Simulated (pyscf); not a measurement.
## Substitution at O: O=B–OH + H atom (H•) → water (H₂O) + [B=O]•

Gas phase, doublet surface, charge 0. Bonds broken: O1–B2. Bonds formed: O1–H4. Single points on ωB97X-D3(BJ)/def2-SVP structures (PySCF, gas phase). Correlated levels are frozen-core, on RHF or UHF. ΔMP2 is the change of the MP2 total energy from the triple- to the quadruple-zeta basis.

Transition state (Å):

```xyz
5

O     -1.1689    -0.1359    -0.3017
B     -0.6224    -1.0349     0.6765
O     -0.8433    -1.9012     1.5006
H     -2.3321     0.1287    -0.5091
H     -0.6133     0.6443    -0.4912
```

One imaginary mode, 2142i cm⁻¹; descent along it reached the two sides named, in the forms told below.

```json
[
 {"bond": "O1–B2", "change": "breaks", "reactant side (Å)": "1.327", "saddle": "1.437", "product side": "1.888"},
 {"bond": "O1–H4", "change": "forms", "reactant side (Å)": "3.3", "saddle": "1.211", "product side": "0.973"}
]
```

Electronic energies relative to the separated reactants (kJ/mol):

```json
[
 {"level": "ωB97X-D3(BJ)/def2-TZVP", "barrier": "148.0", "reaction energy": "+109.9", "reverse barrier": "38.2"},
 {"level": "PBE/def2-TZVP", "barrier": "92.0", "reaction energy": "+103.2", "reverse barrier": "-11.2"},
 {"level": "r²SCAN/def2-TZVP", "barrier": "100.8", "reaction energy": "+92.8", "reverse barrier": "7.9"},
 {"level": "B3LYP-D3(BJ)/def2-TZVP", "barrier": "109.4", "reaction energy": "+99.9", "reverse barrier": "9.5"},
 {"level": "PBE0-D3(BJ)/def2-TZVP", "barrier": "118.2", "reaction energy": "+106.0", "reverse barrier": "12.2"},
 {"level": "M06-2X/def2-TZVP", "barrier": "137.0", "reaction energy": "+101.4", "reverse barrier": "35.6"},
 {"level": "ωB97M-D3(BJ)/def2-TZVP", "barrier": "136.0", "reaction energy": "+108.8", "reverse barrier": "27.2"},
 {"level": "HF/def2-TZVP", "barrier": "230.3", "reaction energy": "+104.4", "reverse barrier": "125.8"},
 {"level": "MP2/def2-QZVPP", "barrier": "151.2", "reaction energy": "+98.6", "reverse barrier": "52.6"},
 {"level": "CCSD/def2-TZVPP", "barrier": "149.9", "reaction energy": "+81.9", "reverse barrier": "68.0"},
 {"level": "CCSD(T)/def2-TZVPP", "barrier": "140.3", "reaction energy": "+83.1", "reverse barrier": "57.2"},
 {"level": "CCSD(T)/def2-TZVPP + ΔMP2(QZVPP)", "barrier": "138.3", "reaction energy": "+81.9", "reverse barrier": "56.4"}
]
```

With CCSD(T)/def2-TZVPP + ΔMP2(QZVPP) energies and thermal terms (ideal gas, 1 atm, RRHO with modes under 100 cm⁻¹ raised to 100, one conformer, R ln 2 for chiral ones without a mode under 150 cm⁻¹), in kJ/mol:

| T (K) | ΔH‡ | ΔG‡ | ΔH | ΔG |
|---|---|---|---|---|
| 298 | 137.3 | 162.5 | +97.3 | +87.0 |
| 600 | 135.0 | 189.1 | +93.9 | +77.6 |
| 900 | 133.4 | 216.4 | +89.5 | +70.4 |
| 1200 | 132.1 | 244.3 | +85.0 | +64.7 |

On the product side the descent ends in a bound adduct, 41.4 kJ/mol under the separated species and 79.6 kJ/mol under the saddle at ωB97X-D3(BJ)/def2-TZVP. At PBE the saddle lies under the separated products, which points to a path from their complex (located at ωB97X-D3(BJ) alone), and parting the products costs more than the saddle. The same reactants have a lower exit, to [HO–B–OH]• (barrier +59.9 kJ/mol at ωB97M-D3(BJ), against +136.0 kJ/mol here). This is the saddle that the search found; another between the same sides may lie lower. The angle at the attacked O is 128°. The CCSD(T) − MP2 part came from the unnamed code, without density fitting, on the same reference.
